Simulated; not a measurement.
Chalcopyrite CuGaS₂ was calculated with PBEsol (PAW).

Run with plane-wave cutoff 520 eV, 10×10×10 k mesh, Fermi–Dirac smearing 0.01 eV, no spin polarisation, scalar-relativistic PAW data made under PBE.

On both sides of the equilibrium volume: at 17.903 Å³/atom the pressure is 1.87 GPa and the direct gap at Γ 0.908 eV; at 18.634 Å³/atom they are -1.66 GPa and 0.705 eV. The fitted bulk modulus is 88.0 GPa.

**Question.** Work out the volume deformation potential of this gap and its pressure coefficient, in two ways.

**Answer.** a_V = dE_g/d ln V = (0.705 − 0.908)/ln(18.634/17.903) = -5.07 eV. Since dP = −B d ln V, dE_g/dP = −a_V/B = 58 meV/GPa. Straight from the pressures: (0.908 − 0.705)/(1.87 − (-1.66)) = 58 meV/GPa. At this level and over this range the gap at Γ widens under pressure.

Spin–orbit coupling is not included.
